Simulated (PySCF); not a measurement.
Donors bound to Al(F)3. All species are isolated molecules in the gas phase. One relaxed conformer stands for each flexible species; it need not be the lowest. Strings in code marks are SMILES.

Calculation: PBE-D3(BJ)/def2-TZVP // B3LYP-D3(BJ)/def2-SVP (PySCF 2.14.0). All candidates: neutral, multiplicity 1. 

```
Property         Result
-------------  --------
HOMO           -5.84 eV
dipole moment    2.16 D
LUMO           -1.80 eV
```

Question: Identify which member has these values.
A. `[F][Al]([F])[F]`
B. [Al(F)3(NH3)]
C. [Al(F)3(N(CH3)3)]
D. `c1ccncc1`

Answer: D, `c1ccncc1`. The others give `[F][Al]([F])[F]`: -9.61 eV, 0.00 D, -2.49 eV; [Al(F)3(N(CH3)3)]: -7.87 eV, 5.99 D, -0.49 eV; [Al(F)3(NH3)]: -8.26 eV, 6.23 D, -1.36 eV
